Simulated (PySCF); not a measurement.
Structure problem from calculated spectra and properties.

Formula: C5H7N.

| Item | Value |
| --- | --- |
| 13C NMR | chemical shifts (computed TMS as zero) by class: 175.8 (1 C), 32.9 (2 C), 16.9 (1 C), 14.0 (1 C) ppm [GIAO PBE0/pcSseg-1] |
| Valence photoelectron | vertical ionisation energy: 9.18 eV [ΔSCF B3LYP/def2-SVPD] |
| UV, first state | lowest singlet excitation: 5.23 eV (237 nm, f = 0.004) [TDDFT B3LYP/def2-SVPD] |
| NMR, other nuclei | isotropic shieldings of nuclei other than C and H, by class: -87 (1 N) ppm [GIAO PBE0/pcSseg-1] |
| Polarisability | 65.1 au [B3LYP/def2-SVPD] |
| Dipole | 2.73 D [B3LYP/def2-SVPD] |
| Rotational structure | rotational constants A, B, C: 8.122, 2.956, 2.465 GHz [PBE0-D3(BJ)/def2-SVP] |
| Couplings | largest of the computed one-bond spin–spin couplings (means over like bonds): 13C–1H +215.7, 13C–1H +181.1 (×2), 13C–1H +179.1, 13C–1H +159.6 (×2), 13C–13C +60.1, 15N–1H -46.2, 13C–13C +25.4 (×2), 13C–13C +24.0 (×2) Hz [B3LYP/pcJ-1, spin–dipole term left out for some pairs] |

Gas-phase values; electronic properties from PySCF, density fitting. Levels stand in brackets. One conformer (not necessarily the lowest) at the PBE0-D3(BJ)/def2-SVP geometry, without solvent, vibrations or thermal averaging. NMR values are class means; diastereotopic atoms form classes of their own.

**Question.** Propose a structure and show how it fits.

**Answer.** Numbering: `[H]/[N:2]=[CH:3]\[C@:4]12[CH2:5][C@H:6]1[CH2:7]2`. Its formula, C5H7N, gives 3 degrees of unsaturation: 2 rings and 1 π bond in the structure found. 5 carbons fall into 4 classes; from least to most shielded: imine carbon [C3] (175.8 ppm), three-membered-ring carbon [C5/C7] (32.9 ppm, 2 C, up to 5.1 ppm apart in this geometry), sp3 carbon at a ring junction [C4] (16.9 ppm), sp3 carbon at a ring junction [C6] (14.0 ppm). The other shieldings belong to: -87 ppm, imine nitrogen [N2]. The couplings run between: +215.7 Hz, sp3 carbon at a ring junction [C6] and its hydrogen; +181.1 Hz, three-membered-ring carbon [C5] and its hydrogen (with 1 like pair); +179.1 Hz, imine carbon [C3] and its hydrogen; +159.6 Hz, three-membered-ring carbon [C5] and its hydrogen (with 1 like pair); +60.1 Hz, imine carbon [C3] and sp3 carbon at a ring junction [C4]; -46.2 Hz, imine nitrogen [N2] and its hydrogen; +25.4 Hz, three-membered-ring carbon [C5] and sp3 carbon at a ring junction [C6] (with 1 like pair); +24.0 Hz, sp3 carbon at a ring junction [C4] and three-membered-ring carbon [C5] (with 1 like pair). S1 is mainly HOMO−1→LUMO (weight 0.86); the largest Löwdin shares of the orbital it empties are 0.58 on the imine nitrogen, 0.14 on the imine carbon, 0.08 on the N–H hydrogen and 0.08 on an sp3 carbon at a ring junction, of the orbital it fills 0.33 on the imine nitrogen, 0.32 on the imine carbon, 0.12 on an sp3 carbon at a ring junction and 0.06 on an sp3 carbon at a ring junction. The first electron is taken from the HOMO, whose largest Löwdin shares are 0.24 on an sp3 carbon at a ring junction, 0.21 on an sp3 carbon at a ring junction, 0.21 on the imine nitrogen and 0.07 on the imine carbon. The optimised geometry has point group C1 and is an asymmetric top. Structure: `C(=N/[H])/[C@]12[C@H](C1)C2`. Computed isomers that give other values at the same levels: `Cn1cccc1` (rotational constant A: 8.726 GHz; this holds for the one conformer computed); `C/C=C/CC#N` (13C chemical shifts (computed TMS as zero) by class: 141.1 (1 C), 128.3 (1 C), 121.9 (1 C), 23.4 (1 C), 21.1 (1 C) ppm); `C=N[C@H]1CC1=C` (13C chemical shifts (computed TMS as zero) by class: 154.2 (1 C), 145.2 (1 C), 113.9 (1 C), 48.1 (1 C), 17.5 (1 C) ppm). The assignments are read from this structure; whether some other isomer fits the data as well wasn't checked.

The values belong to the conformer `[H]/[N:2]=[CH:3]\[C@:4]12[CH2:5][C@H:6]1[CH2:7]2`: N2–C3–C4–C5 -175°.

Wall time of the runs with 13 atoms in the input: PBE0/pcSseg-1 NMR shielding (2 runs), 9.5 to 17 s each; B3LYP/pcJ-1 indirect spin-spin coupling, 27 s; PBE0-D3(BJ)/def2-SVP geometry optimisation (2 runs), 23 to 53 s each; TDDFT B3LYP/def2-SVPD, 58 s. They ran on one thread of Arm Neoverse N1 or Arm Neoverse V1 (where recorded). This isn't a like-for-like benchmark. Some hosts were shared with other jobs, which can slow a run.
